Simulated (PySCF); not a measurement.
Splitting trees

Atom-mapped SMILES (the numbers label the heavy atoms): `[CH3:1][CH:2]([CH3:3])[CH:4]=[O:5]`; H(Xn) means a hydrogen on atom n.

All values are calculated (PySCF): shieldings: GIAO PBE0/pcSseg-1, geometry from GFN2-xTB, spin–spin couplings from B3LYP/pcJ-1 (without the spin–dipole term). Gas phase, one conformer, relativity neglected, rapidly exchanging positions averaged.

Referencing at the same level of theory: ¹H vs TMS.

Spectrometer: 500 MHz for ¹H. First-order analysis; couplings under 1 Hz (under 4 Hz in carbon signals) are ignored, and nearly equal couplings are merged; the smaller ones broaden or split the lines further.

(1) What pattern does H(C2) show (¹H)?

(2) What pattern does H(C4) show (¹H)?

(3) What pattern does H(C1)/H(C3) show (¹H)?

Results:

(1) A septet of doublets at δ 2.11: 7.1 Hz to H(C1)/H(C3) (6 × ¹H, 3 bonds away), 6.1 Hz to H(C4) (1 × ¹H, 3 bonds away). Lines in Hz from the centre (relative intensity): +24.4 (1), +18.2 (1), +17.2 (6), +11.2 (6), +10.2 (15), +4.0 (15), +3.0 (20), -3.0 (20), -4.0 (15), -10.2 (15), -11.2 (6), -17.2 (6), -18.2 (1), -24.4 (1). The outer lines are 48.7 Hz apart, the sum of the couplings kept, or 0.097 ppm at this field.

(2) A doublet at δ 9.61: 6.1 Hz to H(C2) (1 × ¹H, 3 bonds away). Lines in Hz from the centre (relative intensity): +3.0 (1), -3.0 (1). The outer lines are 6.1 Hz apart, the sum of the couplings kept, or 0.012 ppm at this field.

(3) A doublet at δ 1.09: 7.1 Hz to H(C2) (1 × ¹H, 3 bonds away). Lines in Hz from the centre (relative intensity): +3.5 (1), -3.5 (1). The outer lines are 7.1 Hz apart, the sum of the couplings kept, or 0.014 ppm at this field.

Unscaled 3J(H,H) at this level run about 10 % above measured values. Couplings across =CH–CH2 type bonds come from one rotamer and its mirror image, and can be 1–2 Hz further off. Vicinal couplings across rotatable single bonds and in flexible rings belong to the one computed conformer; a conformer average would change them.

Wall times with 13 atoms in the input: PBE0/pcSseg-1 NMR shielding, 13 s; B3LYP/pcJ-1 indirect spin-spin coupling, 34 s. They ran on one thread (processor not recorded). Each time covers all that its run computed.
